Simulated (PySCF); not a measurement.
# HS− (hydrosulfide): RPA@PBE/6-31G(d) (spherical functions)

What is the vertical singlet–triplet gap of HS− (hydrosulfide) at RPA@PBE/6-31G* (spherical functions)? 

The calculation is run with PySCF 2.14.0.

### 1 The molecule

HS−: 2 atoms, total charge -1, spin state singlet. As SMILES, `[SH-]`. The shape is that of a PBE0-D4/def2-TZVPD optimisation.

Bond lengths: S1–H2 1.346 Å.

### 2 A single-point energy at RPA@PBE/6-31G(d) (spherical functions)

start.xyz

```xyz
2

S      0.574700    -0.187900     0.295500
H     -0.574700     0.187900    -0.295500
```

input.py

```python
from pyscf import gto, dft
from pyscf.gw.rpa import RPA

system = gto.Mole()
system.atom = 'start.xyz'
system.max_memory = 1860
system.charge = -1
system.verbose = 3
system.basis = '6-31g*'
system.build()

myscf = dft.RKS(system, xc='pbe')
myscf.grids.level = 5
myscf.conv_tol = 1e-10
myscf.kernel()
if not myscf.converged:
    myscf = myscf.newton().run(myscf.mo_coeff, myscf.mo_occ)

rpa = RPA(myscf, frozen=5)
rpa.kernel()
e_exx = myscf.to_hf().energy_tot(myscf.make_rdm1())
etot = e_exx + rpa.e_corr
print('E = %.10f Eh' % etot)
```

On the command line:

```bash
$ OMP_NUM_THREADS=1 python input.py
```

What it wrote:

```text
converged SCF energy = -398.604952692783
E(RPA) = -398.306737573268  E_corr = -0.200270686039695  E_hf = -398.106466887228
E = -398.2875635312 Eh
```

Run time: 1.6 s. Hardware: 1 thread of Arm Neoverse V1, shared host; peak memory 0.17 GiB.

### 3 The triplet, same level

input.py

```python
from pyscf import gto, dft
from pyscf.gw.urpa import URPA

mol = gto.M(
    atom='''
S      1.086026    -0.355080     0.558414
H     -1.086026     0.355080    -0.558414
''',
    charge=-1,
    basis='6-31g*',
    spin=2,
    verbose=3,
    max_memory=1860,
    unit='bohr',
)

myscf = dft.UKS(mol, xc='pbe')
myscf.grids.level = 5
myscf.conv_tol = 1e-10
myscf.kernel()
if not myscf.converged:
    myscf = myscf.newton().run(myscf.mo_coeff, myscf.mo_occ)

rpa = URPA(myscf, frozen=5)
rpa.kernel()
e_exx = myscf.to_hf().energy_tot(myscf.make_rdm1())
e_final = e_exx + rpa.e_corr
print('E = %.10f Eh' % e_final)
```

On the command line:

```bash
$ OMP_NUM_THREADS=1 python input.py
```

What it wrote:

```text
WARN: HOMO 0.000316472006387736 >= LUMO -0.269175003138544

WARN: HOMO 0.313935562735974 >= LUMO 0.136575351780677

WARN: HOMO 0.270932719011481 >= LUMO 0.0715834079369275

WARN: HOMO 0.26638998085772 >= LUMO 0.072904624634085

WARN: HOMO 0.266804088448907 >= LUMO 0.0728302671530994

WARN: HOMO 0.266753504021655 >= LUMO 0.0729387963887815

WARN: HOMO 0.266744672792795 >= LUMO 0.0729623437890001

WARN: HOMO 0.266746237326167 >= LUMO 0.0729622697481511

WARN: HOMO 0.266745855843932 >= LUMO 0.0729618029926506

converged SCF energy = -398.406026148547  <S^2> = 2.001629  2S+1 = 3.0010858
E(URPA) = -398.103914357088  E_corr = -0.186627262687518  E_hf = -397.917287094401
E = -398.0854609671 Eh
```

Run time: 1.9 s. Hardware: 1 thread of Arm Neoverse V1, shared host; peak memory 0.18 GiB.

### 4 Summary of results

At RPA@PBE/6-31G* (spherical functions), 5 core orbitals frozen:

```
                                                            quantity          value
                                               singlet: total energy  -398.28756 Eh
                       singlet: HOMO energy (PBE Kohn–Sham orbitals)        2.24 eV
                       singlet: LUMO energy (PBE Kohn–Sham orbitals)        7.79 eV
                     singlet: HOMO–LUMO gap (PBE Kohn–Sham orbitals)        5.55 eV
                           singlet: RPA correlation energy (valence)     -200.3 mEh
                                               triplet: total energy  -398.08546 Eh
triplet: HOMO energy (PBE Kohn–Sham orbitals) (highest over α and β)        7.26 eV
                           triplet: RPA correlation energy (valence)     -186.6 mEh
                                                       triplet: ⟨S²⟩          2.002
                    vertical energy of the triplet above the singlet       5.499 eV
```

The triplet holds its last electron at positive energy: it is probably unbound, and the gap below is then set by the finite basis. At this shape the triplet lies 5.50 eV (127 kcal/mol) above the singlet. For an anion a state so high probably lies above electron detachment. The HOMO of this anion lies above zero, so its frontier levels hang on the basis. The HOMO (singlet) lies at positive energy, 2.24 eV, as semi-local functionals often give for anions: the electron is unbound at this level or held by a compact basis; values depend on the basis. The HOMO (triplet) lies at positive energy, 7.26 eV, as semi-local functionals often give for anions: the electron is unbound at this level or held by a compact basis; values depend on the basis.
